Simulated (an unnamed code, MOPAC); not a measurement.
Bonds to the group Y in adamantane-like cage (HSn)3(YSn)S6. All species are isolated molecules in the gas phase. Each species was relaxed from one start; no search for lower structures was made at this level. In the def2 sets, heavy atoms carry core potentials. Strings in code marks are SMILES.

Quantity: electronic energy of homolysis of the metal–ligand bond (relaxed doublet parts, no counterpoise, zero-point or spin–orbit term), in eV. Semi-empirical values (MOPAC) are differences of heats of formation. In def2-SVP and cc-pVDZ the basis set superposition error makes bonds too strong.

Level 1: CAM-B3LYP-D3(BJ)/def2-SVP // PBE0-D3(BJ)/def2-SVP (unnamed code)
Level 2: PBE-D3(BJ)/def2-SVP // PBE0-D3(BJ)/def2-SVP (unnamed code)
Level 3: PM6 // PBE0-D3(BJ)/def2-SVP (MOPAC)
Level 4: PM7 // PBE0-D3(BJ)/def2-SVP (MOPAC)

| species | level 2 | level 3 | level 4 |
|---|---|---|---|
| methyl: adamantane-like cage (HSn)3(methylSn)S6 | 2.96 | 2.36 | 1.88 |
| isopropyl: adamantane-like cage (HSn)3(isopropylSn)S6 | 2.64 | 1.76 | 0.98 |
| allyl: adamantane-like cage (HSn)3(allylSn)S6 | 2.19 | 1.72 | 1.17 |

Q: What does level 1 give for each?

A: 
- methyl: adamantane-like cage (HSn)3(methylSn)S6: 3.01
- isopropyl: adamantane-like cage (HSn)3(isopropylSn)S6: 2.72
- allyl: adamantane-like cage (HSn)3(allylSn)S6: 2.26
